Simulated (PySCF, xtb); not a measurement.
Protons, H atoms and electrons added to or taken from CC(=O)O. All species are isolated molecules in the gas phase. One relaxed conformer stands for each flexible species; it need not be the lowest. Strings in code marks are SMILES.

Quantity: gas-phase deprotonation enthalpy at 298 K, in kcal/mol. Enthalpy corrections at 298 K come from GFN2-xTB frequencies (xtb). Levels without diffuse functions put anions too high.

Case: proton removed from C1: `C([CH2-])(=O)O` (not the most acidic site; O–C–O–H torsion 0°). The other species in the difference include `CC(=O)O` (O–C–O–H torsion 0°) (neutral, multiplicity 1). Geometry of `[CH2-]C(=O)O` (charge -1, multiplicity 1, Å):

```xyz
7

C     -1.0655    -0.1207     0.0910
C      0.2475     0.2926    -0.0273
O      0.7615     1.4473    -0.0811
O      1.2059    -0.7922    -0.1037
H     -1.3225    -1.1789     0.1210
H     -1.8551     0.6265     0.1551
H      2.0297    -0.2733    -0.1790
```

**Question.** What is the computed gas-phase deprotonation enthalpy at 298 K (PBE/6-31G* // PBE-D3(BJ)/def2-TZVPD (PySCF))?

**Answer.** 386.5 kcal/mol.
